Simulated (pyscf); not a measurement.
Optimised with ωB97X-D3(BJ)/def2-SVP in PySCF.

Question: For O=Ta(F)(F)–Cl + HF → O=Ta(F)(F)–F + HCl, a four-centre exchange (singlet surface; Cl–Ta, F–H broken, F–Ta, Cl–H formed), PBE/def2-TZVP gives ΔE‡ = -1.7 kcal/mol and ΔE = -4.1 kcal/mol (zero: the separated reactants). In which direction and how far do r²SCAN/def2-TZVP, M06-2X/def2-TZVP, ωB97M-D3(BJ)/def2-TZVP move these?

Answer: r²SCAN: ΔE‡ = -2.9 kcal/mol, ΔE = -4.0 kcal/mol; M06-2X: ΔE‡ = 0.1 kcal/mol, ΔE = -1.2 kcal/mol; ωB97M-D3(BJ): ΔE‡ = 1.1 kcal/mol, ΔE = -4.2 kcal/mol. PBE's barrier lies among them. Its reaction energy is close to those of r²SCAN and ωB97M-D3(BJ), while M06-2X makes the reaction less exothermic by 2.9 kcal/mol. On the reactant side the descent ends in an adduct with a F–Ta contact, 8.5 kcal/mol under the separated species and 8.8 kcal/mol under the saddle at ωB97X-D3(BJ)/def2-TZVP. On the product side the descent ends in an adduct with a Cl–Ta contact, 8.6 kcal/mol under the separated species and 9.2 kcal/mol under the saddle at ωB97X-D3(BJ)/def2-TZVP. At PBE, r²SCAN the saddle lies under the separated reactants, which points to a path from their complex (located at ωB97X-D3(BJ) alone). What is counted as formed (F–Ta) is already present as a longer contact in the reactant adduct; forming that adduct is a step of its own. What is counted as broken (Cl–Ta) persists as a longer contact in the product adduct; parting that adduct is a step of its own. One saddle was located; it need not be the lowest between these sides. Elements past Kr carry the def2 core potentials, without spin-orbit coupling.
